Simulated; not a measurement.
Antifluorite Na2Se

Method: G0W0@PBEsol (plane waves, hard PAW, contour deformation, complete-basis limit).

Settings: largest k mesh 8×8×8 (not extrapolated in the mesh).

Cell (measured lattice):

Space group Fm-3m (No. 225); a = 6.823 Å, b = 6.823 Å, c = 6.823 Å, α = 90.00°, β = 90.00°, γ = 90.00°

```tsv
atom	site	symmetry	x	y	z
Na	8c	-43m	0.2500	0.2500	0.2500
Se	4a	m-3m	0.0000	0.0000	0.0000
```
(The calculation used a cell of 3 atoms; values per cell refer to that cell.)

```json
{
 "band_gap": "3.59 eV (direct)"
}
```

Note: cell and atoms aren't relaxed at this level; the gap holds a correction of +0.16 eV to the complete basis.

Spin–orbit coupling is not included.

The computed numbers hold no vibrational or temperature effects.

It cost very roughly 8 core-hours of CPU time.
